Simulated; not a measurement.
A run for the program: R-CCSD(T)/aug-cc-pVDZ on C2H2 (SMILES C#C) with ghost functions, monomers drawn apart or pushed together.

Input:
```yaml
crystal:
  periodic: [false, false, false]
  atoms:
    - {symbol: C, position_ang: [-0.25987322, -0.20793215, 0.02192014]}
    - {symbol: C, position_ang: [0.69974007, 0.47245977, 0.24396862]}
    - {symbol: H, position_ang: [-1.11269020, -0.81227729, -0.17069917]}
    - {symbol: H, position_ang: [1.55059424, 1.07552747, 0.44889825]}
basis:
  gaussian:
    orbitals: aug-cc-pVDZ
    ghost_atoms:
      - {symbol: O, position_ang: [-1.63597356, -1.08786430, 5.69398113]}
      - {symbol: C, position_ang: [-0.70615267, -0.42580034, 5.89786991]}
      - {symbol: O, position_ang: [0.22084781, 0.23455220, 6.11957353]}
magnetization: {spin_polarized: false}
correlation: {method: ccsd_t, electrons: outside_noble_gas}
scf: {lower_state_search: off}
```

The log:

```
WARN dft: RAYON_NUM_THREADS=1 ignored (pool sized by the plan → 1); use --threads N
Functional definition: HF
these checks for a lower state are left out or cut short: stability, starts, cluster_reference, orbital_swaps, neighbouring_geometries, increment
integrals: 0.24 GiB planned
1037 factors; integrals over basis functions are off by at most 9.8e-4 eV
mean field: 0.22 GiB planned
mean field evaluation 1: about -2089.0859 eV, gradient 2.3e1 eV
mean field evaluation 2: about -2089.0861 eV, gradient 2.3e1 eV
mean field evaluation 4: about -2090.6049 eV, gradient 1.6e0 eV
mean field evaluation 8: about -2090.6149 eV, gradient 3.5e-5 eV
mean field -2090.61485466 eV, -76.8286788391 hartree, gradient 2.1e-6 eV, S^2 0.000000; 0 other end points of the search recorded, 0 dependent functions left out
2 core orbitals not correlated
reference -2090.61485466 eV, -76.8286788391 hartree; 5, 5 occupied and 126, 126 virtual orbitals, 1037 factors
second order -7.12762274 eV of doubles, -0.00000000 eV of singles
coupled cluster: 0.70 GiB planned
cycle   1  -7.27731932 eV  change   -1.5e-1 eV  update   6.5e-2
cycle   2  -7.50856452 eV  change   -2.3e-1 eV  update   2.2e-2
cycle   3  -7.56332686 eV  change   -5.5e-2 eV  update   1.0e-2
cycle   4  -7.56906840 eV  change   -5.7e-3 eV  update   3.1e-3
cycle   5  -7.57026788 eV  change   -1.2e-3 eV  update   7.6e-4
cycle   6  -7.57035454 eV  change   -8.7e-5 eV  update   1.9e-4
cycle   7  -7.57042241 eV  change   -6.8e-5 eV  update   4.4e-5
cycle   8  -7.57044127 eV  change   -1.9e-5 eV  update   1.5e-5
cycle   9  -7.57043805 eV  change    3.2e-6 eV  update   4.3e-6
perturbative correction -0.32957255 eV, -0.0121115679 hartree
Total energy: -2098.51486526 eV, -77.1189988738 hartree
Checks for a lower state left out: stability, starts, cluster_reference, orbital_swaps, neighbouring_geometries, increment
```

The run converged.

Cost: very roughly 6 core-seconds.
